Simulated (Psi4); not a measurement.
# C2H4O (acetaldehyde): DLPNO-MP2/def2-TZVP (density fitting, density fitting for correlation, pno convergence loose)

Aim: the energy change on altering one bond length of C2H4O (acetaldehyde) at DLPNO-MP2/def2-TZVP (density fitting, density fitting for correlation, pno convergence loose), from 2 runs. 

The results are computed with Psi4 1.11.

1 further run of the same task is left out (set aside as unsound or not needed).

**1. The system as given**

The species is C2H4O (7 atoms), meant as a singlet with charge 0. SMILES: `CC=O`. Geometry: relaxed at GFN2-xTB.

Bond lengths: C1–C2 1.499 Å, C2–O3 1.198 Å, C1–H4 1.089 Å, C1–H5 1.089 Å, C1–H6 1.085 Å, C2–H7 1.108 Å. Angles: C1–C2–O3 124.8°, C1–C2–H7 114.6°, O3–C2–H7 120.6°, C2–C1–H4 108.9°, C2–C1–H5 109.3°, C2–C1–H6 111.9°, H4–C1–H5 107.0°, H4–C1–H6 109.7°, H5–C1–H6 110.0°.

**2. A single-point energy at DLPNO-MP2/def2-TZVP (density fitting, density fitting for correlation, pno convergence loose)**

Input file c2h4o.py:

```python
import psi4

psi4.set_memory(1600000000)
psi4.set_num_threads(1)
psi4.set_output_file('psi4.out', False)

geom = psi4.geometry("""
0 1
C     -0.508020     0.328100    -0.228290
C      0.673160    -0.419700     0.312500
O      1.208210    -1.341800    -0.233890
H     -1.346990    -0.359890    -0.325590
H     -0.276690     0.690390    -1.228750
H     -0.789060     1.158230     0.410870
H      1.039390    -0.055330     1.293150
symmetry c1
""")

options = {'basis': 'def2-TZVP', 'scf_type': 'df', 'pno_convergence': 'loose'}
psi4.set_options(options)

e_tot, wfn = psi4.energy('dlpno-mp2', molecule=geom, return_wfn=True)
print('E =', round(e_tot, 9))
```

Started as:

```console
$ python c2h4o.py
```

psi4.out:

```text
[...]
  Running in c1 symmetry.
[...]
  Nuclear repulsion =   70.053335368730131
[...]
  Multiplicity = 1
[...]
  Nalpha       = 12
  Nbeta        = 12
[...]
    Number of basis functions: 117
[...]
   @DF-RHF iter   1:  -152.86335413853070   -6.79551e-01   4.09496e-03 ADIIS/DIIS
[...]
    Orbital Energies [Eh]
    ---------------------
    Doubly Occupied:
       1A    -20.556164     2A    -11.332906     3A    -11.238146
       4A     -1.400375     5A     -1.022418     6A     -0.801574
       7A     -0.677140     8A     -0.628714     9A     -0.607313
      10A     -0.564333    11A     -0.505545    12A     -0.424448
[...]
  @DF-RHF Final Energy:  -152.97796131424107
   => Energetics <=
    Nuclear Repulsion Energy =             70.0533353687301314
    One-Electron Energy =                -346.5444393052288774
    Two-Electron Energy =                 123.5131426222576749
    Total Energy =                       -152.9779613142410710
[...]
 Multipole Moments:
 ------------------------------------------------------------------------------------
     Multipole            Electronic (a.u.)      Nuclear  (a.u.)        Total (a.u.)
 ------------------------------------------------------------------------------------
 L = 1.  Multiply by 2.5417464519 to convert [e a0] to [Debye]
 Dipole X            :          2.3037430           -2.9807422           -0.6769992
 Dipole Y            :         -2.1965507            3.1382027            0.9416520
 Dipole Z            :          0.0350618            0.3591991            0.3942609
 Magnitude           :                                                    1.2249401
[...]
  @LMP2 iter   6:  -0.607309676151 -4.232e-08  7.399e-07
[...]
```

Standard output:

```text
E = -153.585695246
```

It took 2.1 s on 1 thread of AMD EPYC 9R45 (Zen 5), shared host; peak memory 0.24 GiB.

**3. The distorted shape**

Input file job.json:

```json
{
 "schema_name": "qcschema_input",
 "schema_version": 1,
 "molecule": {
  "schema_name": "qcschema_molecule",
  "schema_version": 2,
  "symbols": ["C", "C", "O", "H", "H", "H", "H"],
  "geometry": [-1.85282166, 1.18524756, -0.84016468, 1.27208804, -0.79311805, 0.59053941, 2.283186, -2.53563451, -0.44198804, -3.43824519, -0.11486511, -1.02403503, -1.41567132, 1.86987644, -2.73076007, -2.38391029, 2.75396591, 0.36767267, 1.96416244, -0.10455855, 2.44369934],
  "molecular_charge": 0,
  "molecular_multiplicity": 1,
  "fix_symmetry": "c1"
 },
 "driver": "energy",
 "model": {
  "method": "dlpno-mp2",
  "basis": "def2-TZVP"
 },
 "keywords": {
  "scf_type": "df",
  "pno_convergence": "loose"
 }
}
```

Started as:

```console
$ psi4 --qcschema job.json -n 1 --memory 1600MB
```

stdout:

```text
[...]
  Running in c1 symmetry.
[...]
  Nuclear repulsion =   62.425420089467202
[...]
  Multiplicity = 1
[...]
  Nalpha       = 12
  Nbeta        = 12
[...]
    Number of basis functions: 117
[...]
   @DF-RHF iter   1:  -152.77195218426209   -1.18338e+00   4.20830e-03 ADIIS/DIIS
[...]
    Orbital Energies [Eh]
    ---------------------
    Doubly Occupied:
       1A    -20.583891     2A    -11.371601     3A    -11.266477
       4A     -1.414986     5A     -0.941271     6A     -0.818325
       7A     -0.667390     8A     -0.592538     9A     -0.572990
      10A     -0.571728    11A     -0.540159    12A     -0.371185
[...]
  @DF-RHF Final Energy:  -152.89564611395016
   => Energetics <=
    Nuclear Repulsion Energy =             62.4254200894672024
    One-Electron Energy =                -331.2170479794650646
    Two-Electron Energy =                 115.8959817760477051
    Total Energy =                       -152.8956461139501641
[...]
 Multipole Moments:
 ------------------------------------------------------------------------------------
     Multipole            Electronic (a.u.)      Nuclear  (a.u.)        Total (a.u.)
 ------------------------------------------------------------------------------------
 L = 1.  Multiply by 2.5417464519 to convert [e a0] to [Debye]
 Dipole X            :          3.1880208           -3.7041417           -0.5161210
 Dipole Y            :         -2.7675493            3.5961828            0.8286335
 Dipole Z            :          0.4230933            0.0279994            0.4510926
 Magnitude           :                                                    1.0754064
[...]
  @LMP2 iter   6:  -0.618223317708 -4.313e-08  7.917e-07
[...]
```

The result, in JSON:

```text
{
 "driver": "energy",
 "model": {
  "method": "dlpno-mp2",
  "basis": "def2-TZVP"
 },
 "success": true,
 "return_result": -153.51422258809,
 "properties": {
  "calcinfo_nbasis": 117,
  "calcinfo_nmo": 117,
  "calcinfo_nalpha": 12,
  "calcinfo_nbeta": 12,
  "calcinfo_natom": 7,
  "nuclear_repulsion_energy": 62.4254200894672,
  "return_energy": -153.51422258809,
  "scf_one_electron_energy": -331.21704797946506,
  "scf_two_electron_energy": 115.8959817760477,
  "scf_dipole_moment": [-0.5161209585624782, 0.8286334849587269, 0.45109262917494214],
  "scf_total_energy": -152.89564611395016,
  "scf_iterations": 12,
  "mp2_same_spin_correlation_energy": -0.13851028019474557,
  "mp2_opposite_spin_correlation_energy": -0.4801312551068092,
  "mp2_singles_energy": 0.0,
  "mp2_doubles_energy": -0.6185764741398377,
  "mp2_correlation_energy": -0.6185764741398377,
  "mp2_total_energy": -153.51422258809
 }
}
```

Wall time 2 s (1 thread of AMD EPYC 9R45 (Zen 5), shared host); peak memory 0.23 GiB.

**4. Results**

Level: DLPNO-MP2/def2-TZVP (density fitting, density fitting for correlation, pno convergence loose).

```
                                                         quantity          value
                                        first shape: total energy  -153.58570 Eh
                 first shape: HOMO energy (Hartree–Fock orbitals)      -11.55 eV
                 first shape: LUMO energy (Hartree–Fock orbitals)        3.43 eV
               first shape: HOMO–LUMO gap (Hartree–Fock orbitals)       14.98 eV
                                  first shape: correlation energy     -607.7 mEh
                                    distorted shape: total energy  -153.51422 Eh
             distorted shape: HOMO energy (Hartree–Fock orbitals)      -10.10 eV
             distorted shape: LUMO energy (Hartree–Fock orbitals)        3.32 eV
           distorted shape: HOMO–LUMO gap (Hartree–Fock orbitals)       13.42 eV
                              distorted shape: correlation energy     -618.6 mEh
energy change with the C1–C2 bond stretched from 1.499 to 2.098 Å       1.945 eV
```

In words: With the C1–C2 bond stretched from 1.499 to 2.098 Å the energy rises by 1.94 eV (45 kcal/mol). The first shape isn't relaxed at this level, so the change isn't measured from a minimum.
